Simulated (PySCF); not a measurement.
# CCl3F: NMR shieldings, part 2 of 2

PySCF 2.14.0. Atoms count from 0. The steps go on from the part before.

### 7 NMR shieldings: PBE/x2c-SVPall-2c in dichloromethane, spin–orbit

The job: settings as JSON, then the geometry in Å.

```
{"job": {"xc": "PBE", "basis": "x2c-SVPall-2c", "rel": "so", "solvent": "dichloromethane", "kind": "hnmr"}, "charge": 0, "multiplicity": 1}
F     -0.272145    -0.299269    -1.340635
C     -0.012593    -0.013904    -0.071476
Cl    -1.533531    -0.008145     0.828808
Cl     1.076278    -1.246965     0.572868
Cl     0.749803     1.577497     0.005178
```

Level: PBE/x2c-SVPall-2c GIAO NMR shielding, X2C with spin-orbit coupling, screened-nuclear two-electron part, Gaussian nuclei, IEF-PCM dichloromethane.

Standard output:

```text
spin-free SCF
coarse grid: 7048 points
cycle   1  E = -1521.2918608435  dE =  6.957e-01  |g| = 7.506e-01  |ddm| = 2.503e+00
cycle   2  E = -1520.7741396727  dE =  5.177e-01  |g| = 1.789e+00  |ddm| = 1.889e+00
cycle   3  E = -1521.4089145341  dE = -6.348e-01  |g| = 7.939e-02  |ddm| = 1.351e+00
cycle   4  E = -1521.4095449457  dE = -6.304e-04  |g| = 4.862e-02  |ddm| = 1.140e-01
cycle   5  E = -1521.4100014796  dE = -4.565e-04  |g| = 2.211e-02  |ddm| = 5.810e-02
cycle   6  E = -1521.4100865087  dE = -8.503e-05  |g| = 1.246e-03  |ddm| = 1.904e-02
cycle   7  E = -1521.4100868580  dE = -3.493e-07  |g| = 3.015e-04  |ddm| = 1.538e-03
final grid: 58056 points
cycle   8  E = -1521.6280005629  dE = -1.446e-05  |g| = 8.288e-03  |ddm| = 1.611e-02
cycle   9  E = -1521.6279598832  dE =  4.068e-05  |g| = 1.697e-02  |ddm| = 1.786e-02
cycle  10  E = -1521.6280132023  dE = -5.332e-05  |g| = 1.173e-03  |ddm| = 1.216e-02
cycle  11  E = -1521.6280134023  dE = -2.000e-07  |g| = 4.901e-04  |ddm| = 1.576e-03
cycle  12  E = -1521.6280134567  dE = -5.438e-08  |g| = 3.850e-05  |ddm| = 4.650e-04
cycle  13  E = -1521.6280134569  dE = -2.508e-10  |g| = 7.863e-06  |ddm| = 3.678e-05
converged SCF energy = -1521.6280134569
two-component SCF
cycle   1  E = -1521.6265794337  dE = -1.522e+03  |FDS-SDF| = 2.142e-01
cycle   2  E = -1521.6283332636  dE = -1.754e-03  |FDS-SDF| = 1.853e-04
cycle   3  E = -1521.6283332498  dE =  1.380e-08  |FDS-SDF| = 2.797e-04
cycle   4  E = -1521.6283332665  dE = -1.670e-08  |FDS-SDF| = 7.246e-05
converged, E = -1521.6283332665

Field gradients (au) and densities at the nuclei (bohr^-3)
atom        Vxx        Vyy        Vzz        centre      nuclear mean
  0 F     -1.3933    -1.3946     2.7879        417.023        417.022
  1 C     -0.0530    -0.0535     0.1065        114.283        114.283
  2 Cl    -2.1529    -2.2365     4.3894       3056.401       3056.360
  3 Cl    -2.1530    -2.2351     4.3882       3056.401       3056.360
  4 Cl    -2.1523    -2.2350     4.3873       3056.400       3056.359

Core orbital energies (eV)
atom   shell        mean    spread
  2 Cl 1s        -2747.075   0.000
  2 Cl 2s         -251.564   0.000
  2 Cl 3s          -21.277   0.000
  2 Cl 2p1/2      -191.723   0.000
  2 Cl 2p3/2      -190.071   0.224
  3 Cl 1s        -2747.077   0.000
  3 Cl 2s         -251.567   0.000
  3 Cl 3s          -21.281   0.000
  3 Cl 2p1/2      -191.726   0.000
  3 Cl 2p3/2      -190.074   0.224
  4 Cl 1s        -2747.079   0.000
  4 Cl 2s         -251.568   0.000
  4 Cl 3s          -21.284   0.000
  4 Cl 2p1/2      -191.727   0.000
  4 Cl 2p3/2      -190.076   0.224

Shielding tensors (ppm)
atom      isotropic    diamagn.    paramagn.     s11        s22        s33       span
  0 F       186.46      465.69     -279.23     185.56     185.83     187.98       2.42
  1 C        67.39      237.95     -170.56      61.18      61.20      79.79      18.61
  2 Cl      372.27     1127.43     -755.15      84.91     134.09     897.82     812.91
  3 Cl      373.07     1127.42     -754.35      86.55     135.33     897.33     810.78
  4 Cl      373.49     1127.42     -753.93      87.10     136.38     896.99     809.88
```

Run time: 14 s. Hardware: 1 thread of Arm Neoverse V1, shared host; peak memory 0.56 GiB.

From this job:

| quantity | value |
| --- | --- |
| energy from spin-orbit coupling | -0.0003 Eh |

### 8 NMR shieldings: PBE/x2c-SVPall-2c in dichloromethane, spin-free

The job: settings as JSON, then the geometry in Å.

```
{"job": {"xc": "PBE", "basis": "x2c-SVPall-2c", "rel": "sf", "solvent": "dichloromethane", "kind": "hnmr"}, "charge": 0, "multiplicity": 1}
F     -0.272145    -0.299269    -1.340635
C     -0.012593    -0.013904    -0.071476
Cl    -1.533531    -0.008145     0.828808
Cl     1.076278    -1.246965     0.572868
Cl     0.749803     1.577497     0.005178
```

Level: PBE/x2c-SVPall-2c GIAO NMR shielding, spin-free X2C, Gaussian nuclei, IEF-PCM dichloromethane.

Standard output:

```text
spin-free SCF
coarse grid: 7048 points
cycle   1  E = -1521.2918608435  dE =  6.957e-01  |g| = 7.506e-01  |ddm| = 2.503e+00
cycle   2  E = -1520.7741396727  dE =  5.177e-01  |g| = 1.789e+00  |ddm| = 1.889e+00
cycle   3  E = -1521.4089145341  dE = -6.348e-01  |g| = 7.939e-02  |ddm| = 1.351e+00
cycle   4  E = -1521.4095449457  dE = -6.304e-04  |g| = 4.862e-02  |ddm| = 1.140e-01
cycle   5  E = -1521.4100014796  dE = -4.565e-04  |g| = 2.211e-02  |ddm| = 5.810e-02
cycle   6  E = -1521.4100865087  dE = -8.503e-05  |g| = 1.246e-03  |ddm| = 1.904e-02
cycle   7  E = -1521.4100868580  dE = -3.493e-07  |g| = 3.015e-04  |ddm| = 1.538e-03
final grid: 58056 points
cycle   8  E = -1521.6280005629  dE = -1.446e-05  |g| = 8.288e-03  |ddm| = 1.611e-02
cycle   9  E = -1521.6279598832  dE =  4.068e-05  |g| = 1.697e-02  |ddm| = 1.786e-02
cycle  10  E = -1521.6280132023  dE = -5.332e-05  |g| = 1.173e-03  |ddm| = 1.216e-02
cycle  11  E = -1521.6280134023  dE = -2.000e-07  |g| = 4.901e-04  |ddm| = 1.576e-03
cycle  12  E = -1521.6280134567  dE = -5.438e-08  |g| = 3.850e-05  |ddm| = 4.650e-04
cycle  13  E = -1521.6280134569  dE = -2.508e-10  |g| = 7.863e-06  |ddm| = 3.678e-05
converged SCF energy = -1521.6280134569
check of the scalar solution
cycle   1  E = -1521.6280134569  dE = -1.522e+03  |FDS-SDF| = 7.863e-06
cycle   2  E = -1521.6280134569  dE =  5.457e-12  |FDS-SDF| = 9.286e-06
converged, E = -1521.6280134569

Field gradients (au) and densities at the nuclei (bohr^-3)
atom        Vxx        Vyy        Vzz        centre      nuclear mean
  0 F     -1.3934    -1.3946     2.7880        417.023        417.022
  1 C     -0.0530    -0.0535     0.1065        114.283        114.283
  2 Cl    -2.1532    -2.2368     4.3900       3056.407       3056.366
  3 Cl    -2.1533    -2.2354     4.3887       3056.406       3056.365
  4 Cl    -2.1526    -2.2353     4.3879       3056.406       3056.365

Core orbital energies (eV)
atom   shell        mean    spread
  2 Cl 1s        -2747.073   0.000
  2 Cl 2s         -251.563   0.000
  2 Cl 3s          -21.277   0.000
  2 Cl 2p         -190.621   0.365
  3 Cl 1s        -2747.076   0.000
  3 Cl 2s         -251.566   0.000
  3 Cl 3s          -21.281   0.000
  3 Cl 2p         -190.624   0.365
  4 Cl 1s        -2747.077   0.000
  4 Cl 2s         -251.568   0.000
  4 Cl 3s          -21.284   0.000
  4 Cl 2p         -190.626   0.365

Shielding tensors (ppm)
atom      isotropic    diamagn.    paramagn.     s11        s22        s33       span
  0 F       184.37      467.44     -283.06     181.69     181.96     189.48       7.79
  1 C        40.03      238.36     -198.33      39.66      39.69      40.74       1.08
  2 Cl      381.56     1145.76     -764.20      86.48     136.13     922.06     835.58
  3 Cl      382.37     1145.75     -763.39      88.15     137.40     921.56     833.41
  4 Cl      382.80     1145.75     -762.95      88.72     138.47     921.20     832.48
```

Run time: 5 s. Hardware: 1 thread of Arm Neoverse V1, shared host; peak memory 0.56 GiB.

### 9 Shieldings side by side

| run | C1 | Cl4 | Cl2 | Cl3 | F0 | time |
| --- | --- | --- | --- | --- | --- | --- |
| step 3, PBE/x2c-SVPall-2c, spin–orbit | 67.4 | 372.0 | 370.8 | 371.6 | 185.0 | 16 s |
| step 4, PBE/x2c-SVPall-2c, spin-free | 39.9 | 381.2 | 380.0 | 380.8 | 182.9 | 5 s |
| step 5, PBE/x2c-SVPall-2c in water, spin–orbit | 67.4 | 373.8 | 372.6 | 373.4 | 186.7 | 14 s |
| step 6, PBE/x2c-SVPall-2c in water, spin-free | 40.0 | 383.1 | 381.9 | 382.7 | 184.7 | 5.1 s |
| step 7, PBE/x2c-SVPall-2c in dichloromethane, spin–orbit | 67.4 | 373.5 | 372.3 | 373.1 | 186.5 | 14 s |
| step 8, PBE/x2c-SVPall-2c in dichloromethane, spin-free | 40.0 | 382.8 | 381.6 | 382.4 | 184.4 | 5 s |

### 10 Results

This closing draws on all 2 parts.

| quantity | value |
| --- | --- |
| point group | C3v |
| rotational constants (main isotopes) | 2.46, 2.46, 1.72 GHz |
| energy from spin-orbit coupling (step 3, PBE/x2c-SVPall-2c, spin–orbit) | -0.0003 Eh |
| shieldings (step 3, PBE/x2c-SVPall-2c, spin–orbit) | F0 185.0, C1 67.4, Cl2 370.8, Cl3 371.6, Cl4 372.0 ppm |
| surface potential, least and greatest | -0.13 V and 0.71 V |
| shieldings (step 4, PBE/x2c-SVPall-2c, spin-free) | F0 182.9, C1 39.9, Cl2 380.0, Cl3 380.8, Cl4 381.2 ppm |
| energy from spin-orbit coupling (step 5, PBE/x2c-SVPall-2c in water, spin–orbit) | -0.0003 Eh |
| shieldings (step 5, PBE/x2c-SVPall-2c in water, spin–orbit) | F0 186.7, C1 67.4, Cl2 372.6, Cl3 373.4, Cl4 373.8 ppm |
| shieldings (step 6, PBE/x2c-SVPall-2c in water, spin-free) | F0 184.7, C1 40.0, Cl2 381.9, Cl3 382.7, Cl4 383.1 ppm |
| energy from spin-orbit coupling (step 7, PBE/x2c-SVPall-2c in dichloromethane, spin–orbit) | -0.0003 Eh |
| shieldings (step 7, PBE/x2c-SVPall-2c in dichloromethane, spin–orbit) | F0 186.5, C1 67.4, Cl2 372.3, Cl3 373.1, Cl4 373.5 ppm |
| shieldings (step 8, PBE/x2c-SVPall-2c in dichloromethane, spin-free) | F0 184.4, C1 40.0, Cl2 381.6, Cl3 382.4, Cl4 382.8 ppm |

**Reading.** The optimisation took 5 steps and gained 0.003 eV; among the close pairs (by a distance rule), F0–C1 changed most, from 1.337 to 1.326 Å. No frequency check was run at this level, so the end point may be a saddle. C1 moves most between the runs, by 27 ppm; the labels say what changes from run to run.
